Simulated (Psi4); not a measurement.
# H2MgO2 (Mg(OH)2): HF/3-21G

Aim: the vertical ionisation energy of H2MgO2 (Mg(OH)2) at HF/3-21G, from 2 runs. 

Program for the calculation: Psi4 1.11.

## (1) Starting point

The species is H2MgO2 (5 atoms), typed as a singlet with charge 0. SMILES: `[OH][Mg][OH]`. Geometry: a GFN1-xTB relaxation, a rough one for these elements and not checked as a minimum.

Bond lengths: Mg1–O2 1.720 Å, Mg1–O4 1.721 Å, O2–H3 0.954 Å, O4–H5 0.954 Å. Angles: O2–Mg1–O4 152.7°, Mg1–O2–H3 137.7°, Mg1–O4–H5 137.5°.

## (2) Energy and forces at HF/3-21G

h2mgo2.dat reads:

```
memory 1600 MB

molecule {
  Mg    -0.126980    -0.061620     0.000990
  O      0.054010     0.529590     1.606500
  H     -0.444210     0.525320     2.420220
  O      0.417910    -0.288620    -1.615100
  H      0.099270    -0.704670    -2.412610
  symmetry c1
  no_reorient
  no_com
}

set basis 3-21G
set puream true
set e_convergence 1e-09
set d_convergence 1e-08
set scf_type pk

E, wfn = gradient('scf', return_wfn=True)
oeprop(wfn, 'DIPOLE', 'MAYER_INDICES', 'WIBERG_LOWDIN_INDICES')
print_variables()
```

Run with:

```sh
psi4 -n 1 h2mgo2.dat h2mgo2.out
```

h2mgo2.out, cut to the lines that bear on the results:

```text
[...]
  Running in c1 symmetry.
[...]
  Nuclear repulsion =   85.237252049415176
[...]
  Multiplicity = 1
[...]
  Nalpha       = 15
  Nbeta        = 15
[...]
   @RHF iter   2:  -348.50543818646912   -1.46985e-01   1.44219e-02 ADIIS/DIIS
[...]
   @RHF iter  10:  -348.58584409486781   -3.71188e-11   1.63330e-08 DIIS
[...]
  @RHF Final Energy:  -348.58584409486804
[...]
```

Run time: 1.1 s. Hardware: 1 thread of Intel Xeon 6975P-C (Granite Rapids), shared host; peak memory 0.18 GiB.

## (3) The doublet cation

calc.dat reads:

```
memory 1.6 GB

molecule m {
  1 2
  Mg
  O 1 R2
  H 2 R3 1 A3
  O 1 R4 2 A4 3 D4
  H 4 R5 1 A5 2 D5

  R2 = 1.72045
  R3 = 0.954139
  A3 = 137.67913
  R4 = 1.720518
  A4 = 152.69447
  D4 = -179.59905
  R5 = 0.95428
  A5 = 137.45684
  D5 = 179.49841
  units angstrom
  symmetry c1
  no_reorient
  no_com
}

set reference uhf
set puream true
set e_convergence 1e-09
set d_convergence 1e-08
set scf_type pk
set maxiter 200

energy_value, wavefunction = gradient("scf/3-21G", return_wfn=True)
oeprop(wavefunction, "MAYER_INDICES", "QUADRUPOLE", "LOWDIN_CHARGES")
```

Run with:

```sh
psi4 calc.dat calc.out -n 1
```

calc.out, cut to the lines that bear on the results:

```text
[...]
  Running in c1 symmetry.
[...]
  Nuclear repulsion =   85.237253651819884
[...]
  Multiplicity = 2
[...]
  Nalpha       = 15
  Nbeta        = 14
[...]
   @UHF iter   1:  -348.15140976697444   -9.05148e-01   1.24813e-02 DIIS/ADIIS
[...]
   @UHF iter  33:  -348.25449889155090   -7.18501e-11   4.88831e-08 DIIS
[...]
```

It took 1.2 s on 1 thread of Intel Xeon 6975P-C (Granite Rapids), shared host; peak memory 0.18 GiB.

## (4) Outcome

Level: HF/3-21G.

```
                                          quantity          value
                      singlet H2MgO2: total energy  -348.58584 Eh
                     singlet H2MgO2: dipole moment         4.50 D
                       singlet H2MgO2: HOMO energy      -10.95 eV
                       singlet H2MgO2: LUMO energy        1.16 eV
                     singlet H2MgO2: HOMO–LUMO gap       12.11 eV
          singlet H2MgO2: largest force on an atom     1.095 eV/Å
                      doublet cation: total energy  -348.25450 Eh
doublet cation: HOMO energy (highest over α and β)      -13.08 eV
 doublet cation: LUMO energy (lowest over α and β)       -7.17 eV
                              doublet cation: ⟨S²⟩          0.895
          doublet cation: largest force on an atom     1.586 eV/Å
vertical ionisation energy (to the doublet cation)       9.016 eV
```

In words: The vertical ionisation energy comes to 9.02 eV (208 kcal/mol). The largest force (singlet H2MgO2) is 1.10 eV/Å: the shape isn't a stationary point for this species at this level. −ε(HOMO) before ionisation, 10.95 eV, is 1.93 eV above this ionisation energy. ⟨S²⟩ (doublet cation) is 0.90 where a pure doublet has 0.75: the reference is spin-contaminated.
